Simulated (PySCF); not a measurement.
Symmetry of computed structures. Theory: PBE0-D3(BJ)/def2-TZVP geometry optimisation, gas phase (PySCF). The symmetry is that of the one conformer found, every atom within 0.08 Å of its image; none is proved a minimum here.

**Question.** Point group, rotor type and polarity of `[CH2:1]1[CH2:2][O:3][CH2:4][O:5][CH2:6]1` with C6–C1–C2–O3 53°, C1–C2–O3–C4 -57°, C2–O3–C4–O5 61°, O3–C4–O5–C6 -62° (1,3-dioxane)?

**Answer.** Cs; asymmetric top; symmetry number 1; 2 operations, which sort the 14 atoms into 10 sets; dipole 1.99 D, in the bc plane, which is the mirror; heavy atoms equivalent by symmetry: C2/C6, O3/O5.

**Question.** `O=S=O`: symmetry, top, dipole?

**Answer.** C2v; near-prolate asymmetric top; symmetry number 2; 4 operations, which sort the 3 atoms into 2 sets; dipole 1.69 D, along b, the twofold axis; A, B, C = 59663, 10402, 8858 MHz.

**Question.** Point group, rotor type and polarity of `[CH3:1][CH2:2][C:3](=[O:4])[O:5][CH3:6]` with C1–C2–C3–O4 0°, C2–C3–O5–C6 180°, H–C6–O5–C3 -60° (nearest H)?

**Answer.** Cs; near-prolate asymmetric top; symmetry number 1; 2 operations, which sort the 14 atoms into 11 sets; dipole 1.76 D, in the ab plane, which is the mirror; heavy atoms equivalent by symmetry: none.

**Question.** What symmetry has `[CH2:1]1[CH2:2][O:3][CH2:4][CH2:5][O:6]1` with O6–C1–C2–O3 -57°, C1–C2–O3–C4 57°, C2–O3–C4–C5 -57°, O3–C4–C5–O6 57° (1,4-dioxane)?

**Answer.** C2h; asymmetric top; symmetry number 2; 4 operations, which sort the 14 atoms into 4 sets; dipole forbidden by symmetry (computed 0.00 D); A, B, C = 5156, 4741, 2777 MHz; heavy atoms equivalent by symmetry: C1/C2/C4/C5, O3/O6.

Timing: 4 timed runs behind this (PBE0-D3(BJ)/def2-TZVP geometry optimisation; inputs of 3 to 14 atoms) took 5.9 s to 2.9 min of wall time each, on 1 to 2 threads of various AMD EPYC and Intel Xeon processors. The hosts were shared with other jobs.
